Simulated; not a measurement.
in.yaml

```yaml
crystal:
  periodic: [false, false, false]
  atoms:
    - {symbol: C, position_ang: [0.102241, -0.080036, 2.382914]}
    - {symbol: Si, position_ang: [-0.062633, 0.127574, 0.633924]}
    - {symbol: P, position_ang: [0.013987, -0.125007, -1.447721]}
    - {symbol: H, position_ang: [0.097096, 1.240409, -1.570679]}
basis:
  gaussian: {orbitals: cc-pVDZ}
magnetization: {spin_polarized: false}
hamiltonian: {xc: {name: PBE0}}
correlation: {method: bccd, electrons: outside_noble_gas}
scf: {lower_state_search: off}
```

```sh
$ dft run in.yaml --threads 1 --pin off --events-out ev --progress --plain --max-ram 2393MiB
```

Log:

```
these checks for a lower state are left out or cut short: stability, starts, cluster_reference, orbital_swaps, neighbouring_geometries, increment
555 factors; integrals over basis functions are off by at most 1.1e-3 eV
mean field evaluation 1: about -18195.9544 eV, gradient 5.1e1 eV
mean field evaluation 2: about -18196.0547 eV, gradient 5.1e1 eV
mean field evaluation 4: about -18203.9461 eV, gradient 1.0e1 eV
mean field evaluation 8: about -18204.5136 eV, gradient 2.9e-1 eV
mean field evaluation 16: about -18204.5182 eV, gradient 3.3e-3 eV
mean field -18204.51822717 eV, -669.0037053828 hartree, gradient 7.5e-6 eV, S^2 0.000000; 0 other end points of the search recorded, 0 dependent functions left out
11 core orbitals not correlated: weight in the atoms' cores, before any rotation towards them, 1.000 or more for the frozen orbitals, at most 0.000 for the correlated occupied ones
reference -18172.92419455 eV, -667.8426460991 hartree; 7, 7 occupied and 37, 37 virtual orbitals, 555 factors
second order -9.76631800 eV of doubles, -0.39919911 eV of singles
cycle   1  -9.39260339 eV  change    7.6e-1 eV  update   2.3e-1
cycle   2  -10.02679762 eV  change   -6.3e-1 eV  update   1.8e-1
cycle   3  -10.20289630 eV  change   -1.8e-1 eV  update   4.4e-2
cycle   4  -10.30582330 eV  change   -1.0e-1 eV  update   2.0e-2
cycle   5  -10.30948278 eV  change   -3.7e-3 eV  update   6.9e-3
cycle   6  -10.31051657 eV  change   -1.0e-3 eV  update   4.0e-3
cycle   7  -10.30803516 eV  change    2.5e-3 eV  update   2.2e-3
cycle   8  -10.30680381 eV  change    1.2e-3 eV  update   1.2e-3
cycle   9  -10.30635965 eV  change    4.4e-4 eV  update   6.4e-4
cycle  10  -10.30582454 eV  change    5.4e-4 eV  update   3.9e-4
cycle  11  -10.30530407 eV  change    5.2e-4 eV  update   2.0e-4
cycle  12  -10.30536322 eV  change   -5.9e-5 eV  update   1.1e-4
cycle  13  -10.30525976 eV  change    1.0e-4 eV  update   9.0e-5
cycle  14  -10.30521212 eV  change    4.8e-5 eV  update   6.7e-5
cycle  15  -10.30529466 eV  change   -8.3e-5 eV  update   5.7e-5
cycle  16  -10.30525842 eV  change    3.6e-5 eV  update   4.6e-5
cycle  17  -10.30527767 eV  change   -1.9e-5 eV  update   3.4e-5
cycle  18  -10.30527931 eV  change   -1.6e-6 eV  update   2.3e-5
cycle  19  -10.30527922 eV  change    8.7e-8 eV  update   1.6e-5
Total energy: -18183.22947377 eV, -668.2213581254 hartree
Checks for a lower state left out: stability, starts, cluster_reference, orbital_swaps, neighbouring_geometries, increment
```

Ran on 1 thread of Arm Neoverse V1, shared host: 2.2 s wall, 0.17 GiB peak host memory.
